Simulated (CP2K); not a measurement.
# CH4BS (SMILES [BH]SC): MNDO

Aim: the vertical doublet–quartet gap of CH4BS at MNDO, from 2 runs. 

Program for the calculation: CP2K 2026.2.

1 further run of the same task is left out (it didn't finish).

**1. Starting point**

CH4BS has 7 atoms, charge 0, and is taken as a doublet. As SMILES, `[BH]SC`. The shape is that of a GFN2-xTB optimisation. This is one conformer, not always the lowest.

Bond lengths: B1–S2 1.700 Å, S2–C3 1.866 Å, B1–H4 1.157 Å, C3–H5 1.084 Å, C3–H6 1.084 Å, C3–H7 1.084 Å. Angles: B1–S2–C3 105.5°, S2–B1–H4 128.1°, S2–C3–H5 108.9°, S2–C3–H6 109.2°, S2–C3–H7 106.8°, H5–C3–H6 110.8°, H5–C3–H7 110.4°, H6–C3–H7 110.6°.

**2. Energy and gradient at MNDO**

Contents of calc.inp:

```
&global
   project_name calc
   run_type ENERGY_FORCE
   print_level MEDIUM
&end global

&force_eval
   method QS
   &dft
      multiplicity 2
      unrestricted_kohn_sham T
      &qs
         method MNDO
         eps_default 1.0E-10
         &se
            &coulomb
               cutoff [angstrom] 50
               rc_range [angstrom] 0
            &end coulomb
            &exchange
               cutoff [angstrom] 50
               rc_range [angstrom] 0
            &end exchange
         &end se
      &end qs
      &poisson
         periodic NONE
         poisson_solver ANALYTIC
      &end poisson
      &scf
         scf_guess ATOMIC
         eps_scf 1.0E-06
         max_scf 40
         &ot
            minimizer DIIS
            preconditioner FULL_SINGLE_INVERSE
         &end ot
         &outer_scf
            eps_scf 1.0E-06
            max_scf 5
         &end outer_scf
      &end scf
      &print
         &moments
            periodic F
            reference COM
            max_moment 1
         &end moments
         &mo_cubes
            nlumo 3
            nhomo -1
            write_cube F
         &end mo_cubes
         &hirshfeld OFF
         &end hirshfeld
      &end print
   &end dft
   &subsys
      # box in angstrom
      &cell
         abc 14.6 12.3 11.6
         periodic NONE
      &end cell
      &coord
         B      6.022155     5.595315     5.614460
         S      7.446095     5.013815     6.337860
         C      8.727065     6.340485     6.055760
         H      4.987225     5.081425     5.559970
         H      8.943245     6.399675     4.994780
         H      8.348155     7.286185     6.425460
         H      9.612775     6.042895     6.605220
      &end coord
   &end subsys
   # extra output
   &print
      &forces ON
      &end forces
   &end print
&end force_eval
```

Launch:

```sh
$ OMP_NUM_THREADS=1 cp2k.psmp -i calc.inp > calc.out 2>&1
```

The log of the run:

```text
CP2K| version string:                                       CP2K version 2026.2
[...]
 GLOBAL| Method name                                                        CP2K
[...]
 GLOBAL| Run type                                                   ENERGY_FORCE
[...]
                             - Atoms:                                          7
[...]
                             - Spherical basis functions:                     16
[...]
 Number of electrons:                                                          9
[...]
     1 OT DIIS     0.80E-01    0.0     0.17458866       -14.3792236445 -1.44E+01
[...]
    39 OT DIIS     0.80E-01    0.0     0.00000099       -17.7193940637 -1.56E-10
  *** SCF run converged in    39 steps ***
  Core-core repulsion energy [eV]:                            706.70584810196090
  Core Hamiltonian energy [eV]:                              -741.63440018870938
  Two-electron integral energy [eV]:                         -894.48136297275414
  Electronic energy [eV]:                                   -1188.87508167508645
  Total energy [eV]:                                         -482.16923357312550
  Atomic reference energy [eV]:                               483.66585147904868
  Heat of formation [kcal/mol]:                                34.51283154006288
[...]
 SE_DIPOLE| Moment [Debye]         -1.10958398      -1.17219661       0.25130639
 SE_DIPOLE| Derivative [a.u.]       0.00000000       0.00000000       0.00000000
 *** WARNING in qs_scf_post_se.F:140 :: Printing of MO cube files not ***
 *** implemented for Semi-Empirical method.                           ***
 ENERGY| Total FORCE_EVAL ( QS ) energy [hartree]            -17.719394063743803
 FORCES| Atomic forces [hartree/bohr]
 FORCES|   Atom     x               y               z               |f|
 FORCES|      1  1.98960057E-02 -1.00240718E-02  1.10138785E-02   2.48523355E-02
 FORCES|      2  1.82729539E-02  5.03372081E-02 -1.98025985E-02   5.70953437E-02
 FORCES|      3 -4.51764728E-02 -4.63044529E-02  9.08291861E-03   6.53262234E-02
 FORCES|      4  7.15092814E-04  2.09704012E-04  1.05269658E-04   7.52605611E-04
 FORCES|      5  1.92961452E-03  4.24345339E-05 -1.30910382E-02   1.32325543E-02
 FORCES|      6 -5.12665854E-03  1.14399359E-02  4.98164288E-03   1.34896823E-02
 FORCES|      7  9.48946444E-03 -5.70075783E-03  7.70992710E-03   1.34904244E-02
 FORCES| Sum     5.55111512E-17 -5.79397641E-16  1.94289029E-16
 FORCES| Total atomic force                                       6.13621497E-16
[...]
```

Run time: 2.9 s. Hardware: 1 thread of Intel Xeon Platinum 8488C (Sapphire Rapids), shared host; peak memory 0.19 GiB.

**3. The quartet**

Contents of gas.inp:

```
&GLOBAL
 PROJECT gas
 RUN_TYPE ENERGY_FORCE
 PRINT_LEVEL MEDIUM
&END
&FORCE_EVAL
 METHOD Quickstep
 &DFT
  MULTIPLICITY 4
  UKS T
  &QS
   METHOD MNDO
   EPS_DEFAULT 1.0E-10
   &SE
    &COULOMB
     CUTOFF [angstrom] 50
     RC_RANGE [angstrom] 0
    &END
    &EXCHANGE
     CUTOFF [angstrom] 50
     RC_RANGE [angstrom] 0
    &END
   &END
  &END
  &POISSON
   PERIODIC NONE
   POISSON_SOLVER ANALYTIC
  &END
  &SCF
   SCF_GUESS ATOMIC
   EPS_SCF 1.0E-06
   MAX_SCF 50
   &OT
    MINIMIZER DIIS
    PRECONDITIONER FULL_ALL
   &END
   &OUTER_SCF
    EPS_SCF 1.0E-06
    MAX_SCF 8
   &END
  &END
  &PRINT
   &MOMENTS
    PERIODIC F
    REFERENCE COM
    MAX_MOMENT 1
   &END
   &MO_CUBES
    NLUMO 1
    NHOMO -1
    WRITE_CUBE F
   &END
   &HIRSHFELD OFF
   &END
  &END
 &END
 &SUBSYS
  &CELL
   ABC 14.6 12.3 11.6
   PERIODIC NONE
  &END
  &COORD
   B      6.022155     5.595315     5.614460
   S      7.446095     5.013815     6.337860
   C      8.727065     6.340485     6.055760
   H      4.987225     5.081425     5.559970
   H      8.943245     6.399675     4.994780
   H      8.348155     7.286185     6.425460
   H      9.612775     6.042895     6.605220
  &END
 &END
 &PRINT
  &FORCES ON
  &END
 &END
&END
```

Launch:

```sh
$ OMP_NUM_THREADS=1 cp2k.psmp -i gas.inp -o gas.out
```

The log of the run:

```text
CP2K| version string:                                       CP2K version 2026.2
[...]
 GLOBAL| Method name                                                        CP2K
[...]
 GLOBAL| Run type                                                   ENERGY_FORCE
[...]
                             - Atoms:                                          7
[...]
                             - Spherical basis functions:                     16
[...]
 Number of electrons:                                                         10
[...]
     1 OT DIIS     0.15E+00    0.0     0.19733219       -14.4670645337 -1.45E+01
[...]
    13 OT DIIS     0.15E+00    0.0     0.00000092       -17.5880171626 -8.11E-11
  *** SCF run converged in    13 steps ***
  Core-core repulsion energy [eV]:                            706.70584810196090
  Core Hamiltonian energy [eV]:                              -730.42397824077386
  Two-electron integral energy [eV]:                         -909.75231229513508
  Electronic energy [eV]:                                   -1185.30013438834158
  Total energy [eV]:                                         -478.59428628638051
  Atomic reference energy [eV]:                               483.66585147904868
  Heat of formation [kcal/mol]:                               116.95308097428911
[...]
 SE_DIPOLE| Moment [Debye]          1.17915519       1.05390387      -0.15463637
 SE_DIPOLE| Derivative [a.u.]       0.00000000       0.00000000       0.00000000
 *** WARNING in qs_scf_post_se.F:140 :: Printing of MO cube files not ***
 *** implemented for Semi-Empirical method.                           ***
 ENERGY| Total FORCE_EVAL ( QS ) energy [hartree]            -17.588017162697238
 FORCES| Atomic forces [hartree/bohr]
 FORCES|   Atom     x               y               z               |f|
 FORCES|      1 -2.13956328E-02 -7.42905281E-03 -2.79612619E-03   2.28206540E-02
 FORCES|      2  9.99013775E-03  2.24341142E-03  1.53697169E-03   1.03536481E-02
 FORCES|      3  1.25975094E-02 -2.79864594E-03  5.81105071E-03   1.41526666E-02
 FORCES|      4 -4.37750582E-03  2.96172938E-03 -2.82957307E-03   5.99507147E-03
 FORCES|      5 -1.34054627E-04 -9.89830907E-04 -1.26561875E-02   1.26955432E-02
 FORCES|      6 -6.68874004E-03  9.77921740E-03  4.36991257E-03   1.26280827E-02
 FORCES|      7  1.00082861E-02 -3.76682854E-03  6.56395180E-03   1.25475197E-02
 FORCES| Sum    -3.81639165E-16 -5.20417043E-17  2.91433544E-16
 FORCES| Total atomic force                                       4.83001347E-16
[...]
```

Run time: 2 s. Hardware: 1 thread of Intel Xeon Platinum 8488C (Sapphire Rapids), shared host; peak memory 0.19 GiB.

**4. What came out**

Level: MNDO.

```
                                          quantity           value
                             doublet: total energy    -17.71939 Eh
                            doublet: dipole moment          1.63 D
doublet: heat of formation at this unrelaxed shape   34.5 kcal/mol
                 doublet: largest force on an atom      3.359 eV/Å
                             quartet: total energy    -17.58802 Eh
                            quartet: dipole moment          1.59 D
quartet: heat of formation at this unrelaxed shape  117.0 kcal/mol
                 quartet: largest force on an atom      1.173 eV/Å
  vertical energy of the quartet above the doublet        3.575 eV
```

**Reading.** At this shape the quartet lies 3.57 eV (345 kJ/mol) above the doublet. The largest force (doublet) is 3.36 eV/Å: the shape isn't a stationary point for this species at this level.
